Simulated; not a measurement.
Job for the program: R-CCSD(T)/def2-SVPD on C2H2 (SMILES C#C) with ghost functions, monomers drawn apart or pushed together.

Input:
```yaml
crystal:
  periodic: [false, false, false]
  atoms:
    - {symbol: C, position_ang: [-0.33174177, 0.14491851, 0.27934740]}
    - {symbol: C, position_ang: [0.86025267, 0.23622170, 0.34974663]}
    - {symbol: H, position_ang: [-1.38993014, 0.06400416, 0.21552895]}
    - {symbol: H, position_ang: [1.91859748, 0.31735937, 0.41060676]}
basis:
  gaussian:
    orbitals: def2-SVPD
    ghost_atoms:
      - {symbol: I, position_ang: [0.01360818, -0.10069858, 4.77744256]}
      - {symbol: H, position_ang: [0.10783993, 0.00273660, 3.16155254]}
magnetization: {spin_polarized: false}
correlation: {method: ccsd_t, electrons: outside_noble_gas}
scf: {lower_state_search: off}
```

Program output:

```
WARN dft: RAYON_NUM_THREADS=1 ignored (pool sized by the plan → 1); use --threads N
Functional definition: HF
these checks for a lower state are left out or cut short: stability, starts, cluster_reference, orbital_swaps, neighbouring_geometries, increment
integrals: 0.11 GiB planned
836 factors; integrals over basis functions are off by at most 1.7e-3 eV
mean field: 0.15 GiB planned
mean field evaluation 1: about -2087.7045 eV, gradient 2.0e1 eV
mean field evaluation 2: about -2087.7045 eV, gradient 2.0e1 eV
mean field evaluation 4: about -2088.8651 eV, gradient 1.5e0 eV
mean field evaluation 8: about -2088.8732 eV, gradient 5.1e-5 eV
mean field -2088.87318009 eV, -76.7646734791 hartree, gradient 2.9e-6 eV, S^2 0.000000; 0 other end points of the search recorded, 0 dependent functions left out
2 core orbitals not correlated
reference -2088.87318009 eV, -76.7646734791 hartree; 5, 5 occupied and 92, 92 virtual orbitals, 836 factors
second order -7.25274670 eV of doubles, -0.00000000 eV of singles
coupled cluster: 0.33 GiB planned
cycle   1  -7.37941621 eV  change   -1.3e-1 eV  update   6.8e-2
cycle   2  -7.61769815 eV  change   -2.4e-1 eV  update   2.2e-2
cycle   3  -7.67478502 eV  change   -5.7e-2 eV  update   1.1e-2
cycle   4  -7.68084356 eV  change   -6.1e-3 eV  update   3.2e-3
cycle   5  -7.68194484 eV  change   -1.1e-3 eV  update   7.4e-4
cycle   6  -7.68209253 eV  change   -1.5e-4 eV  update   1.9e-4
cycle   7  -7.68216259 eV  change   -7.0e-5 eV  update   4.6e-5
cycle   8  -7.68218268 eV  change   -2.0e-5 eV  update   1.7e-5
cycle   9  -7.68217909 eV  change    3.6e-6 eV  update   4.7e-6
perturbative correction -0.33980357 eV, -0.0124875510 hartree
Total energy: -2096.89516275 eV, -77.0594759045 hartree
Checks for a lower state left out: stability, starts, cluster_reference, orbital_swaps, neighbouring_geometries, increment
```

Self-consistency was reached.

Cost: very roughly 5 core-seconds.
